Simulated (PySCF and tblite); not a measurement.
Results of a calculation; reference values are marked as such.
C4H6, numbered as in [CH2:1]1[C@@H:2]2[CH2:3][C@H:4]12.

GFN2-xTB molecular dynamics (tblite; Langevin, friction 0.001 fs⁻¹, 0.5 fs steps, hydrogen mass 1.008 u): 400 + 8000 steps at each temperature, started from the lowest conformer, nuclei classical.

GIAO shieldings at PBE0/pcSseg-1 (PySCF) on 16 frames a temperature; like atoms are averaged, and of two unlike H on one atom a is the less shielded at the minimum.

(1) How far do thermal motions move the shieldings from their values at the minimum?

(2) What do the single frames at 300 K give for H1b/H3b?

(3) And the couplings at B3LYP/pcseg-1 with pcJ-1 on H?

Changes within two standard errors are not significant.

Results:

(1) 
```
 signal  σ at minimum (ppm)     Δσ, 300 K
  C1/C3               157.5    -1.8 ± 0.7
  C2/C4               187.5    -0.4 ± 0.8
H1a/H3a               30.54  -0.08 ± 0.09
H1b/H3b               31.59  -0.26 ± 0.18
  H2/H4               29.98  -0.09 ± 0.13
```

Errors are standard errors over frames. Zero-point motion is missing, and a reference compound would move too.

(2) 
| t (fs) | V above the minimum, tight binding (kcal/mol) | E above it, DFT (kcal/mol) | torsions (°) | σ (ppm) |
| --- | --- | --- | --- | --- |
| 325 | 4.0 | 4.6 | none | 30.58 |
| 575 | 4.2 | 5.2 | none | 32.13 |
| 825 | 6.8 | 5.3 | none | 30.60 |
| 1075 | 7.7 | 9.8 | none | 31.71 |
| 1325 | 6.5 | 6.2 | none | 30.85 |
| 1575 | 9.4 | 9.1 | none | 31.58 |
| 1825 | 8.9 | 9.6 | none | 32.04 |
| 2075 | 6.2 | 6.0 | none | 31.05 |
| 2325 | 7.5 | 8.3 | none | 31.87 |
| 2575 | 5.9 | 6.2 | none | 30.79 |
| 2825 | 7.5 | 8.0 | none | 32.59 |
| 3075 | 10.6 | 9.7 | none | 29.78 |
| 3325 | 9.6 | 11.8 | none | 32.09 |
| 3575 | 7.4 | 7.0 | none | 31.09 |
| 3825 | 6.6 | 7.9 | none | 31.45 |
| 4075 | 5.4 | 5.1 | none | 31.19 |

(3) 
| pair | bonds | minimum (Hz) | 300 K |
| --- | --- | --- | --- |
| H1a,H1b | 2 | -1.4 | -1.7 ± 0.9 |
| H1a,H2 | 3 | 2.2 | 2.2 ± 0.1 |
| H1b,H2 | 3 | -1.1 | -1.0 ± 0.1 |
| H2,H4 | 3 | 8.0 | 8.0 ± 0.4 |

The calculation behind this (10 atoms in its input) needed 2.2 min on one thread of Arm Neoverse V2, with a peak memory of 0.52 GiB. The host was shared, so the time is rough.
